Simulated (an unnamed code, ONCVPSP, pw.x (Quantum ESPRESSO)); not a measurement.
From atom to crystal: ONCV potential for copper (Cu)

ONCVPSP 4.0.1.1 (patched build) input, shortened (lines: element, Z, core and valence counts, functional; n l f; lmax; l rc ep ncon nbas qcut; lloc lpopt rc5 dvloc0; l nproj debl; icmod fcfact rcfact), PBEsol, scalar-relativistic:

```
  Cu 29.00    3    4  -116133      upf
    1    0    2.00
    2    0    2.00
    2    1    6.00
    3    0    2.00
    3    1    6.00
    3    2   10.00
    4    0    1.00
    2
    0    1.35    0.00    3    6    9.00
    1    1.20    0.00    4    7    9.40
    2    1.40    0.00    4    9    9.90
    1    5    1.20    0.00
    0    2    3.30
    1    0    2.40
    2    2    3.70
    0    0.00    0.00
```

Crystal test: bcc Cu in pw.x 7.5, no spin, 16³ k-points, Fermi–Dirac smearing 0.01 Ry, cutoffs 140/560 Ry. The reference is all-electron LAPW (unnamed code) with the same functional, mesh and smearing; V0 and B0 come from Birch–Murnaghan fits to the pressures at five volumes. Errors are pseudo minus all-electron; Δ is the rms difference of the E(V) curves that follow from these fits, minima aligned, over ±6 % about the mean V0. Mesh and smearing are coarse, so the numbers serve the comparison and aren't converged zero-temperature values; the lattice is a test structure that the element need not adopt.

| V (Å³/atom) | P all-electron (GPa) | P pseudo (GPa) |
| --- | --- | --- |
| 10.804 | 9.48 | 10.90 |
| 11.089 | 4.31 | 3.77 |
| 11.373 | -0.14 | -2.99 |
| 11.657 | -3.97 | -9.14 |
| 11.942 | -7.25 | -14.53 |

All-electron: a0 = 2.833 Å (V0 = 11.36 Å³/atom), B0 = 165.5 GPa.

Pseudopotential: mean pressure error (GPa): -2.88; a0 (Å): 2.822; a0 error (%): -0.36; B0 error (%): +58.1; Δ (meV/atom): 7.6. This is a poor potential for the solid. Atomic configuration tests: 1 of 4 tests not solved or not reliable.

Q: At the middle volume, how do free energy and pressure move when the wave cutoff is lowered (ecutrho kept at four times it)?

A:

```tsv
cutoff (Ry)	shift of F (meV/atom)	shift of P (GPa)
63	+16100.9	-1131.80
84	+620.9	-99.63
112	+16.8	-0.74
```

Input at the middle volume:

```
&control
  calculation='scf', prefix='x', pseudo_dir='./', outdir='./tmp', tstress=.true., disk_io='none'
/
&system
  ibrav=0, nat=1, ntyp=1, ecutwfc=140, ecutrho=560, nbnd=18,
  occupations='smearing', smearing='fd', degauss=0.01
/
&electrons
  conv_thr=1e-09, mixing_beta=0.4, electron_maxstep=70
/
ATOMIC_SPECIES
Cu 1.0 Cu.UPF
CELL_PARAMETERS angstrom
  -1.41667974 1.41667974 1.41667974
  1.41667974 -1.41667974 1.41667974
  1.41667974 1.41667974 -1.41667974
ATOMIC_POSITIONS crystal
Cu 0.0000 0.0000 0.0000
K_POINTS automatic
16 16 16 0 0 0
```

```bash
pw.x < Cu.scf.in > Cu.scf.out
```

Lines of the output:

```
Message from routine setup:
     using ibrav=0 with symmetry is DISCOURAGED, use correct ibrav instead
     lattice parameter (alat)  =       4.6369  a.u.
     unit-cell volume          =      76.7488 (a.u.)^3
     number of electrons       =        19.00
     number of Kohn-Sham states=           18
     kinetic-energy cutoff     =     140.0000  Ry
     charge density cutoff     =     560.0000  Ry
     scf convergence threshold =      1.0E-09
     Exchange-correlation= PBESOL
     number of k points=   145  Fermi-Dirac smearing, width (Ry)=  0.0100
     iteration #  1     ecut=   140.00 Ry     beta= 0.40
     total energy              =    -380.89930784 Ry
     estimated scf accuracy    <       0.31306087 Ry
     iteration #  2     ecut=   140.00 Ry     beta= 0.40
     total energy              =    -380.98573207 Ry
     estimated scf accuracy    <       0.09064571 Ry
     iteration #  3     ecut=   140.00 Ry     beta= 0.40
     total energy              =    -380.99922823 Ry
     estimated scf accuracy    <       0.00192852 Ry
     iteration #  4     ecut=   140.00 Ry     beta= 0.40
     total energy              =    -380.99973098 Ry
     estimated scf accuracy    <       0.00056767 Ry
     iteration #  5     ecut=   140.00 Ry     beta= 0.40
     total energy              =    -380.99969702 Ry
     estimated scf accuracy    <       0.00013429 Ry
     iteration #  6     ecut=   140.00 Ry     beta= 0.40
     total energy              =    -380.99972041 Ry
     estimated scf accuracy    <       0.00000224 Ry
     iteration #  7     ecut=   140.00 Ry     beta= 0.40
     total energy              =    -380.99972077 Ry
     estimated scf accuracy    <       0.00000004 Ry
     iteration #  8     ecut=   140.00 Ry     beta= 0.40
     total energy              =    -380.99972075 Ry
     estimated scf accuracy    <       0.00000006 Ry
     iteration #  9     ecut=   140.00 Ry     beta= 0.40
     total energy              =    -380.99972076 Ry
     estimated scf accuracy    <          3.0E-09 Ry
     iteration # 10     ecut=   140.00 Ry     beta= 0.40
     the Fermi energy is    17.4875 ev
!    total energy              =    -380.99972076 Ry
     estimated scf accuracy    <          1.7E-10 Ry
     smearing contrib. (-TS)   =      -0.00161121 Ry
     The total energy is F=E-TS. E is the sum of the following terms:
     one-electron contribution =    -220.89121440 Ry
     hartree contribution      =     121.38995902 Ry
     xc contribution           =     -36.12961761 Ry
     ewald contribution        =    -245.36723656 Ry
     convergence has been achieved in  10 iterations
          total   stress  (Ry/bohr**3)                   (kbar)     P=      -29.85
     Message from routine punch:
     Nothing written, as per user request (disk_io='none')
```

The run at the middle volume (145 k-points, 10 iterations) took about 2.1 min on one core of a shared host (Neoverse-N1, 64 threads, 124 GiB, load 57).
